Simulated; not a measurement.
Molecular dynamics of C2H7B

Input file:

```yaml
crystal:
  periodic: [false, false, false]
  atoms:
    - { symbol: B, position_ang: [-0.241601, 0.37052, 0.162325] }
    - { symbol: C, position_ang: [-0.06045, 0.303456, 1.6575] }
    - { symbol: H, position_ang: [-0.857543, 0.878867, 2.208143] }
    - { symbol: H, position_ang: [0.025851, -0.337842, 2.465007] }
    - { symbol: H, position_ang: [0.971321, 0.439726, 1.798647] }
    - { symbol: H, position_ang: [0.748889, 0.010232, -0.642751] }
    - { symbol: C, position_ang: [-1.491937, 0.601732, -0.831876] }
    - { symbol: H, position_ang: [-2.232662, 0.982471, -0.107286] }
    - { symbol: H, position_ang: [-1.55307, 1.519443, -1.492468] }
    - { symbol: H, position_ang: [-1.655556, -0.546918, -1.613219] }
basis:
  gaussian: { orbitals: cc-pVDZ }
hamiltonian:
  xc: r2scan
md:
  timestep: 0.5
  n_steps: 150
  ensemble: nvt_langevin
  temperature: 500.0
  initial_velocities: maxwell_boltzmann
  seed: 574177
  friction: 0.02
  temperature_schedule:
    - { n_steps: 37, end_temperature: 500.0 }
    - { n_steps: 113, end_temperature: 125.0 }
```

Command:

```bash
$ dft run input.yaml --threads 1 --pin off --max-ram 2048MiB --backend cpu --events-out ev --progress --plain --runs-dir out
```

It goes on from the last frame of an earlier run, with new velocities.

Output, in part (one step line in 3, the closing report, with atoms numbered from 0):

```
md step     0: t =     0.00 fs  T =   450.0 K (target 500.0 K)  F+E_penalty+E_count = -2859.63667866 eV  E_kin = 0.581670 eV  (26 SCF iters)
md step     3: t =     1.50 fs  T =   693.4 K (target 500.0 K)  F+E_penalty+E_count = -2860.04934136 eV  E_kin = 0.896344 eV  (29 SCF iters)
md step     6: t =     3.00 fs  T =  1323.1 K (target 500.0 K)  F+E_penalty+E_count = -2860.88926357 eV  E_kin = 1.710218 eV  (28 SCF iters)
md step     9: t =     4.50 fs  T =  1517.7 K (target 500.0 K)  F+E_penalty+E_count = -2861.13816288 eV  E_kin = 1.961769 eV  (29 SCF iters)
md step    12: t =     6.00 fs  T =  1398.3 K (target 500.0 K)  F+E_penalty+E_count = -2861.07521938 eV  E_kin = 1.807379 eV  (28 SCF iters)
md step    15: t =     7.50 fs  T =  1830.3 K (target 500.0 K)  F+E_penalty+E_count = -2861.79742519 eV  E_kin = 2.365803 eV  (28 SCF iters)
md step    18: t =     9.00 fs  T =  1558.9 K (target 500.0 K)  F+E_penalty+E_count = -2861.59518359 eV  E_kin = 2.015061 eV  (27 SCF iters)
md step    21: t =    10.50 fs  T =  1028.3 K (target 500.0 K)  F+E_penalty+E_count = -2861.03187113 eV  E_kin = 1.329203 eV  (28 SCF iters)
md step    24: t =    12.00 fs  T =   709.3 K (target 500.0 K)  F+E_penalty+E_count = -2860.63812468 eV  E_kin = 0.916859 eV  (30 SCF iters)
md step    27: t =    13.50 fs  T =   595.2 K (target 500.0 K)  F+E_penalty+E_count = -2860.59244606 eV  E_kin = 0.769338 eV  (30 SCF iters)
md step    30: t =    15.00 fs  T =   751.2 K (target 500.0 K)  F+E_penalty+E_count = -2860.91647363 eV  E_kin = 0.970949 eV  (29 SCF iters)
md step    33: t =    16.50 fs  T =   895.8 K (target 500.0 K)  F+E_penalty+E_count = -2861.24815006 eV  E_kin = 1.157884 eV  (29 SCF iters)
md step    36: t =    18.00 fs  T =  1088.0 K (target 500.0 K)  F+E_penalty+E_count = -2861.54383915 eV  E_kin = 1.406318 eV  (29 SCF iters)
md step    39: t =    19.50 fs  T =  1521.2 K (target 495.0 K)  F+E_penalty+E_count = -2862.02607135 eV  E_kin = 1.966305 eV  (29 SCF iters)
md step    42: t =    21.00 fs  T =  1350.1 K (target 485.1 K)  F+E_penalty+E_count = -2861.92322082 eV  E_kin = 1.745156 eV  (29 SCF iters)
md step    45: t =    22.50 fs  T =   962.1 K (target 475.1 K)  F+E_penalty+E_count = -2861.55925209 eV  E_kin = 1.243594 eV  (30 SCF iters)
md step    48: t =    24.00 fs  T =   772.7 K (target 465.2 K)  F+E_penalty+E_count = -2861.33161584 eV  E_kin = 0.998807 eV  (29 SCF iters)
md step    51: t =    25.50 fs  T =   698.0 K (target 455.2 K)  F+E_penalty+E_count = -2861.25082727 eV  E_kin = 0.902255 eV  (29 SCF iters)
md step    54: t =    27.00 fs  T =   745.7 K (target 445.2 K)  F+E_penalty+E_count = -2861.25417661 eV  E_kin = 0.963884 eV  (29 SCF iters)
md step    57: t =    28.50 fs  T =   810.2 K (target 435.3 K)  F+E_penalty+E_count = -2861.36199324 eV  E_kin = 1.047238 eV  (29 SCF iters)
md step    60: t =    30.00 fs  T =   955.7 K (target 425.3 K)  F+E_penalty+E_count = -2861.76107362 eV  E_kin = 1.235326 eV  (28 SCF iters)
md step    63: t =    31.50 fs  T =  1023.2 K (target 415.4 K)  F+E_penalty+E_count = -2861.90646156 eV  E_kin = 1.322622 eV  (28 SCF iters)
md step    66: t =    33.00 fs  T =  1000.2 K (target 405.4 K)  F+E_penalty+E_count = -2861.84493875 eV  E_kin = 1.292916 eV  (29 SCF iters)
md step    69: t =    34.50 fs  T =   872.4 K (target 395.5 K)  F+E_penalty+E_count = -2861.72287502 eV  E_kin = 1.127655 eV  (28 SCF iters)
md step    72: t =    36.00 fs  T =   721.8 K (target 385.5 K)  F+E_penalty+E_count = -2861.60041697 eV  E_kin = 0.932946 eV  (29 SCF iters)
md step    75: t =    37.50 fs  T =   720.6 K (target 375.6 K)  F+E_penalty+E_count = -2861.61359881 eV  E_kin = 0.931505 eV  (27 SCF iters)
md step    78: t =    39.00 fs  T =   753.6 K (target 365.6 K)  F+E_penalty+E_count = -2861.65254910 eV  E_kin = 0.974139 eV  (29 SCF iters)
md step    81: t =    40.50 fs  T =   840.4 K (target 355.6 K)  F+E_penalty+E_count = -2861.70828139 eV  E_kin = 1.086303 eV  (29 SCF iters)
md step    84: t =    42.00 fs  T =   867.6 K (target 345.7 K)  F+E_penalty+E_count = -2861.67033931 eV  E_kin = 1.121401 eV  (29 SCF iters)
md step    87: t =    43.50 fs  T =   892.2 K (target 335.7 K)  F+E_penalty+E_count = -2861.69110560 eV  E_kin = 1.153254 eV  (28 SCF iters)
md step    90: t =    45.00 fs  T =   879.9 K (target 325.8 K)  F+E_penalty+E_count = -2861.72518939 eV  E_kin = 1.137311 eV  (28 SCF iters)
md step    93: t =    46.50 fs  T =   762.1 K (target 315.8 K)  F+E_penalty+E_count = -2861.57436931 eV  E_kin = 0.985091 eV  (29 SCF iters)
md step    96: t =    48.00 fs  T =   641.0 K (target 305.9 K)  F+E_penalty+E_count = -2861.47296841 eV  E_kin = 0.828516 eV  (29 SCF iters)
md step    99: t =    49.50 fs  T =   684.4 K (target 295.9 K)  F+E_penalty+E_count = -2861.48653529 eV  E_kin = 0.884672 eV  (29 SCF iters)
md step   102: t =    51.00 fs  T =   621.0 K (target 286.0 K)  F+E_penalty+E_count = -2861.46671731 eV  E_kin = 0.802729 eV  (29 SCF iters)
md step   105: t =    52.50 fs  T =   484.1 K (target 276.0 K)  F+E_penalty+E_count = -2861.35176059 eV  E_kin = 0.625689 eV  (29 SCF iters)
md step   108: t =    54.00 fs  T =   624.9 K (target 266.0 K)  F+E_penalty+E_count = -2861.53379247 eV  E_kin = 0.807722 eV  (29 SCF iters)
md step   111: t =    55.50 fs  T =   762.9 K (target 256.1 K)  F+E_penalty+E_count = -2861.77631707 eV  E_kin = 0.986172 eV  (29 SCF iters)
md step   114: t =    57.00 fs  T =   770.6 K (target 246.1 K)  F+E_penalty+E_count = -2861.85442244 eV  E_kin = 0.996015 eV  (29 SCF iters)
md step   117: t =    58.50 fs  T =   872.6 K (target 236.2 K)  F+E_penalty+E_count = -2862.01143270 eV  E_kin = 1.127888 eV  (28 SCF iters)
md step   120: t =    60.00 fs  T =   862.4 K (target 226.2 K)  F+E_penalty+E_count = -2862.04875461 eV  E_kin = 1.114795 eV  (28 SCF iters)
md step   123: t =    61.50 fs  T =   758.1 K (target 216.3 K)  F+E_penalty+E_count = -2861.94660439 eV  E_kin = 0.979898 eV  (28 SCF iters)
md step   126: t =    63.00 fs  T =   680.9 K (target 206.3 K)  F+E_penalty+E_count = -2861.84858824 eV  E_kin = 0.880140 eV  (28 SCF iters)
md step   129: t =    64.50 fs  T =   590.1 K (target 196.3 K)  F+E_penalty+E_count = -2861.80180508 eV  E_kin = 0.762723 eV  (28 SCF iters)
md step   132: t =    66.00 fs  T =   577.8 K (target 186.4 K)  F+E_penalty+E_count = -2861.76396223 eV  E_kin = 0.746839 eV  (29 SCF iters)
md step   135: t =    67.50 fs  T =   471.6 K (target 176.4 K)  F+E_penalty+E_count = -2861.64229897 eV  E_kin = 0.609563 eV  (29 SCF iters)
md step   138: t =    69.00 fs  T =   540.3 K (target 166.5 K)  F+E_penalty+E_count = -2861.76236595 eV  E_kin = 0.698417 eV  (29 SCF iters)
md step   141: t =    70.50 fs  T =   664.0 K (target 156.5 K)  F+E_penalty+E_count = -2861.93678491 eV  E_kin = 0.858301 eV  (28 SCF iters)
md step   144: t =    72.00 fs  T =   658.5 K (target 146.6 K)  F+E_penalty+E_count = -2861.94169747 eV  E_kin = 0.851120 eV  (28 SCF iters)
md step   147: t =    73.50 fs  T =   606.3 K (target 136.6 K)  F+E_penalty+E_count = -2861.94518368 eV  E_kin = 0.783733 eV  (28 SCF iters)
md step   150: t =    75.00 fs  T =   565.7 K (target 126.7 K)  F+E_penalty+E_count = -2861.93880539 eV  E_kin = 0.731207 eV  (25 SCF iters)
Total energy: -2861.93881469 eV, -105.1743115480 hartree
Atom 0 at    -0.070719     0.497400     0.024436 Å, force    -1.950733    -0.504776     0.557074 eV/Å
Atom 1 at     0.030278     0.718297     1.572004 Å, force    -1.122824     1.054647     0.860335 eV/Å
Atom 2 at    -0.920469     1.316118     1.941028 Å, force     1.757307    -0.750578    -0.579828 eV/Å
Atom 3 at    -0.078499    -0.197909     2.148594 Å, force    -0.341452    -0.908620    -0.021909 eV/Å
Atom 4 at     0.959031     1.108030     2.028921 Å, force    -0.178730     0.525780    -0.383841 eV/Å
Atom 5 at     0.798926     0.675573    -0.742794 Å, force     0.889907     0.143265    -0.436772 eV/Å
Atom 6 at    -1.521625     0.255471    -0.644472 Å, force     3.381489    -1.193654    -0.053257 eV/Å
Atom 7 at    -2.310617    -0.167374    -0.054574 Å, force    -0.634754    -0.981292     0.002010 eV/Å
Atom 8 at    -1.700096     1.274268    -0.546583 Å, force    -0.788174     3.153474    -0.156849 eV/Å
Atom 9 at    -1.327963     0.085697    -1.717385 Å, force    -1.012037    -0.538246     0.213038 eV/Å
Dipole moment:    -0.076392     0.021113     0.101454 e Å
```

All steps were run. The schedule's set-point averaged 249 K over the second half and the system 700 K, so it lags behind the ramp. A run of 0.075 ps of so small a system gives no equilibrium averages.

Joined: C7–H10 1.40 → 1.10 Å. It ends as one piece, C2H7B. Pairs count as bonded within 1.25 times the sum of covalent radii (0.12 Å more for H–H).

Last frame:

```xyz
10
Properties=species:S:1:pos:R:3
B -0.071 0.497 0.024
C 0.030 0.718 1.572
H -0.920 1.316 1.941
H -0.079 -0.198 2.149
H 0.959 1.108 2.029
H 0.799 0.676 -0.743
C -1.522 0.256 -0.644
H -2.311 -0.167 -0.055
H -1.700 1.274 -0.547
H -1.328 0.086 -1.717
```

The run took 2.9 min on 1 thread of AMD EPYC 9R45 96-Core Processor (Zen 5), with other jobs on the host, peak memory 0.13 GiB.
